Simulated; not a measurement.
## What each rung costs, and what it gives

The pair of CH$_{3}$F (SMILES CF, atoms 1–5) and CH$_{3}$F (SMILES CF, atoms 6–10), both closed shells, in one local arrangement (a lower one may exist), relaxed at PBE0-D4/def2-TZVP:

```json
{"atom": "C1", "x (Å)": "-0.0030", "y (Å)": "0.0688", "z (Å)": "-1.9218"}
{"atom": "F2", "x (Å)": "1.1213", "y (Å)": "0.5172", "z (Å)": "-1.2534"}
{"atom": "H3", "x (Å)": "-0.4049", "y (Å)": "0.8882", "z (Å)": "-2.5213"}
{"atom": "H4", "x (Å)": "-0.7401", "y (Å)": "-0.2605", "z (Å)": "-1.1882"}
{"atom": "H5", "x (Å)": "0.2827", "y (Å)": "-0.7617", "z (Å)": "-2.5707"}
{"atom": "C6", "x (Å)": "0.0032", "y (Å)": "-0.0692", "z (Å)": "1.9217"}
{"atom": "F7", "x (Å)": "-1.1255", "y (Å)": "-0.5069", "z (Å)": "1.2538"}
{"atom": "H8", "x (Å)": "0.7368", "y (Å)": "0.2686", "z (Å)": "1.1885"}
{"atom": "H9", "x (Å)": "0.4071", "y (Å)": "-0.8973", "z (Å)": "2.5079"}
{"atom": "H10", "x (Å)": "-0.2775", "y (Å)": "0.7529", "z (Å)": "2.5834"}
```

Interaction energies are counterpoise-corrected; the time is that of the whole pair.

Computed with an electronic-structure code (basis: as named in each row); correlated methods freeze the cores. B3LYP uses VWN-RPA correlation. Extrapolation: Hartree–Fock as exp(−7.88 √X), correlation as X^−2.97.

Times are rough, for one single point on 4 threads of a shared host (Arm Neoverse V1).

The estimate by CCSD(T) at an estimated basis limit (MP2 extrapolated from triple and quadruple zeta, plus CCSD(T) − MP2 in triple zeta) is -9.5 kJ/mol.

```csv
method,basis,time (s),interaction energy (kJ/mol),method less estimate
HF,STO-3G,under 1,0.3,9.9
PBE-D4,STO-3G,under 1,-5.3,4.2
SPW92,def2-SVP,under 1,-13.0,-3.5
B3LYP-D4,6-31G,under 1,-11.1,-1.6
PBE-D4,def2-SVP,under 1,-8.9,0.7
PBE0-D4,def2-SVP,under 1,-9.1,0.5
revPBE-D4,def2-TZVPPD,2,-7.1,2.4
PBE-D4,def2-TZVPPD,2,-9.2,0.3
BLYP-D4,def2-TZVPPD,2,-7.8,1.7
HSE06-D4,def2-TZVPPD,2,-9.2,0.3
PBE0-D4,def2-TZVPPD,2,-9.2,0.3
B3LYP-D4,def2-TZVPPD,2,-9.0,0.5
CCSD(T),def2-SVP,2,-5.0,4.5
wB97M-V,def2-SVP,2,-8.2,1.3
r2SCAN-D4,def2-TZVPPD,3,-8.5,1.0
B2PLYP,def2-TZVPPD,4,-6.8,2.8
wB97X-V,def2-TZVPPD,6,-9.5,0.0
B97M-V,def2-TZVPPD,6,-8.8,0.8
wB97M-V,def2-TZVPPD,6,-9.1,0.5
MP2,def2-QZVPPD,15,-8.7,0.8
CCSD(T),def2-TZVPPD,150,-8.7,0.8
```

No T1 diagnostic of these runs exceeds 0.011.
